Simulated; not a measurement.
## One arrangement of a pair

The pair of N₂ (SMILES N#N, atoms 1–2) and CS₂ (SMILES S=C=S, atoms 3–5), both closed shells, in one local arrangement (a lower one may exist), relaxed at PBE0-D4/def2-TZVP:

| atom | x (Å) | y (Å) | z (Å) |
| --- | --- | --- | --- |
| N1 | -0.3546 | -0.3301 | -2.1836 |
| N2 | 0.3912 | 0.4638 | -2.1532 |
| S3 | 1.0470 | 1.0836 | 1.4873 |
| C4 | -0.0122 | -0.0447 | 1.4495 |
| S5 | -1.0713 | -1.1727 | 1.3999 |

Program: an electronic-structure code. Basis: def2-TZVPPD, with def2-QZVPPD for the basis limit. Cores are frozen in the correlated methods. B3LYP uses VWN-RPA correlation. Extrapolation: Hartree–Fock as exp(−7.88 √X), correlation as X^−2.97. Interaction energies count from these two fragments, frozen as in the pair, with the counterpoise correction; negative means bound.

Question: What is the interaction energy by CCSD(T) at an estimated basis limit (MP2 extrapolated from triple and quadruple zeta, plus CCSD(T) − MP2 in triple zeta)? (An estimate is asked for; the value comes from the calculation.)

Answer: Computed: -0.86 kcal/mol. Hartree–Fock alone gives 0.75 kcal/mol at the basis limit, so without correlation the pair would not bind at this distance. It counts from the two fragments frozen as in the pair.

The same quantity by other methods in triple zeta, and each one's difference from that estimate:
```
   method  E_int (kcal/mol)  difference
   PBE-D4             -1.16       -0.30
revPBE-D4             -1.04       -0.18
  BLYP-D4             -0.91       -0.04
r2SCAN-D4             -0.81        0.05
   B97M-V             -0.82        0.04
  PBE0-D4             -1.01       -0.15
 B3LYP-D4             -0.96       -0.10
 HSE06-D4             -1.01       -0.15
  wB97X-V             -0.87       -0.01
  wB97M-V             -0.81        0.05
   B2PLYP             -0.15        0.71
       HF              0.75        1.61
      MP2             -1.10       -0.23
     CCSD             -0.43        0.44
  CCSD(T)             -0.69        0.18
```
Differences are method less estimate.

Basis-set superposition shift (counterpoise-corrected less uncorrected): CCSD(T) 0.33; MP2 0.33; HF 0.03; PBE0-D4 0.04; wB97M-V 0.05 kcal/mol.

The T1 diagnostic stays at or below 0.021.

For scale, one of the runs: CCSD(T)/def2-TZVPPD, 213 basis functions, launched by `dft run in.yaml --threads 4 --pin off --events-out ev --progress --plain --max-ram 9574MiB`. Time: 17 s of wall clock on 4 CPU threads of an Intel Xeon 6975P-C; the host was shared. Peak host memory: 3.1 GiB.
